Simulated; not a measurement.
Diatomic LiF, closed-shell singlet (the spin of the measured ground state).

```json
[
 {"level": "PBE/def2-TZVPP", "bond energy D_e (kcal/mol)": "136.76", "minus CCSD(T)/CBS(aug-cc-pVQZ, aug-cc-pV5Z)": "-1.48"},
 {"level": "r2SCAN/def2-TZVPP", "bond energy D_e (kcal/mol)": "132.74", "minus CCSD(T)/CBS(aug-cc-pVQZ, aug-cc-pV5Z)": "-5.50"},
 {"level": "B97M-V/def2-TZVPP", "bond energy D_e (kcal/mol)": "133.48", "minus CCSD(T)/CBS(aug-cc-pVQZ, aug-cc-pV5Z)": "-4.76"},
 {"level": "B3LYP/def2-TZVPP", "bond energy D_e (kcal/mol)": "134.71", "minus CCSD(T)/CBS(aug-cc-pVQZ, aug-cc-pV5Z)": "-3.53"},
 {"level": "PBE0/def2-TZVPP", "bond energy D_e (kcal/mol)": "129.63", "minus CCSD(T)/CBS(aug-cc-pVQZ, aug-cc-pV5Z)": "-8.61"},
 {"level": "BHLYP/def2-TZVPP", "bond energy D_e (kcal/mol)": "125.90", "minus CCSD(T)/CBS(aug-cc-pVQZ, aug-cc-pV5Z)": "-12.34"},
 {"level": "CAM-B3LYP/def2-TZVPP", "bond energy D_e (kcal/mol)": "136.72", "minus CCSD(T)/CBS(aug-cc-pVQZ, aug-cc-pV5Z)": "-1.52"},
 {"level": "wB97X-V/def2-TZVPP", "bond energy D_e (kcal/mol)": "133.55", "minus CCSD(T)/CBS(aug-cc-pVQZ, aug-cc-pV5Z)": "-4.69"},
 {"level": "B2PLYP/def2-TZVPP", "bond energy D_e (kcal/mol)": "134.58", "minus CCSD(T)/CBS(aug-cc-pVQZ, aug-cc-pV5Z)": "-3.66"},
 {"level": "CCSD/aug-cc-pVTZ", "bond energy D_e (kcal/mol)": "131.87", "minus CCSD(T)/CBS(aug-cc-pVQZ, aug-cc-pV5Z)": "-6.37"},
 {"level": "CCSD/def2-TZVPP", "bond energy D_e (kcal/mol)": "128.08", "minus CCSD(T)/CBS(aug-cc-pVQZ, aug-cc-pV5Z)": "-10.16"},
 {"level": "CCSD/aug-cc-pVQZ", "bond energy D_e (kcal/mol)": "134.20", "minus CCSD(T)/CBS(aug-cc-pVQZ, aug-cc-pV5Z)": "-4.04"},
 {"level": "CCSD/def2-QZVPP", "bond energy D_e (kcal/mol)": "132.81", "minus CCSD(T)/CBS(aug-cc-pVQZ, aug-cc-pV5Z)": "-5.43"},
 {"level": "CCSD/aug-cc-pV5Z", "bond energy D_e (kcal/mol)": "134.59", "minus CCSD(T)/CBS(aug-cc-pVQZ, aug-cc-pV5Z)": "-3.65"},
 {"level": "CCSD(T)/aug-cc-pVTZ", "bond energy D_e (kcal/mol)": "134.74", "minus CCSD(T)/CBS(aug-cc-pVQZ, aug-cc-pV5Z)": "-3.50"},
 {"level": "CCSD(T)/def2-TZVPP", "bond energy D_e (kcal/mol)": "130.37", "minus CCSD(T)/CBS(aug-cc-pVQZ, aug-cc-pV5Z)": "-7.87"},
 {"level": "CCSD(T)/aug-cc-pVQZ", "bond energy D_e (kcal/mol)": "137.24", "minus CCSD(T)/CBS(aug-cc-pVQZ, aug-cc-pV5Z)": "-1.00"},
 {"level": "CCSD(T)/def2-QZVPP", "bond energy D_e (kcal/mol)": "135.73", "minus CCSD(T)/CBS(aug-cc-pVQZ, aug-cc-pV5Z)": "-2.51"},
 {"level": "CCSD(T)/aug-cc-pV5Z", "bond energy D_e (kcal/mol)": "137.70", "minus CCSD(T)/CBS(aug-cc-pVQZ, aug-cc-pV5Z)": "-0.54"},
 {"level": "CCSD(T)/CBS(aug-cc-pVQZ, aug-cc-pV5Z)", "bond energy D_e (kcal/mol)": "138.24", "minus CCSD(T)/CBS(aug-cc-pVQZ, aug-cc-pV5Z)": "0.00"}
]
```

 The comparison column counts from a level with limits of its own.

The rows run from 125.90 (BHLYP/def2-TZVPP) to 138.24 kcal/mol (CCSD(T)/CBS(aug-cc-pVQZ, aug-cc-pV5Z)). From aug-cc-pVTZ to aug-cc-pV5Z CCSD(T) changes by 2.96. The 9 functionals in def2-TZVPP without D3 or D4 span 10.86, from BHLYP to PBE.

D_e counts from the fitted minimum to each atom's lowest state at the same level, without counterpoise. The singlet is restricted.

Correlated levels freeze the inner cores; with def2 sets outer-core shells near the valence are correlated too. CBS: X⁻³ extrapolation of the correlation energy, Hartree–Fock from the larger set.

The values were computed with an electronic-structure code (Gaussian orbitals). Values without a source in brackets are computed.

The program is a first-principles code.
